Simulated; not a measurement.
Calculated with an electronic-structure code (gas phase, PBE0-D4/def2-TZVP geometries, no zero-point term in ΔE). CBS: MP2 limit from def2 TZ/QZ plus the TZ coupled-cluster correction, frozen cores. This one scheme is used for every species. Double bonds are as drawn, so ΔE can hold a change between cis and trans. Functionals use def2-TZVPP. One conformer a species, not always the lowest.

`FCC(F)F` + `C/C=C\F` → `C/C=C(\F)CF` + difluoromethane  (formal exchange of groups at a C–C bond)

Problem. Is it downhill or uphill in electronic energy at CCSD(T)/CBS, and by how much? (Best estimate.)

Solution. The program gave: Nearly level: ΔE = +0.5 kcal/mol.

Problem. What do these levels give: r2SCAN-D4, ωB97M-V, HF/def2-TZVPP, CCSD/def2-TZVPP, HF/CBS(def2), CCSD/CBS(def2)? (Best estimate.)

Solution. Computed: r2SCAN-D4 0.4, ωB97M-V 0.7, HF/def2-TZVPP 0.9, CCSD/def2-TZVPP 0.4, HF/CBS(def2) 0.9, CCSD/CBS(def2) 0.6 kcal/mol.

Largest T1 diagnostic among the species: 0.011.

Wall-clock times of runs on species here (5 to 12 atoms): PBE0-D4/def2-TZVPP single point (4 runs), 0.45 to 4.9 s each; PBE0-D4/def2-TZVP vibrational analysis (3 runs), 7 s to 4.8 min each. They ran on 2 to 4 threads (processor not recorded). The program was a development build.
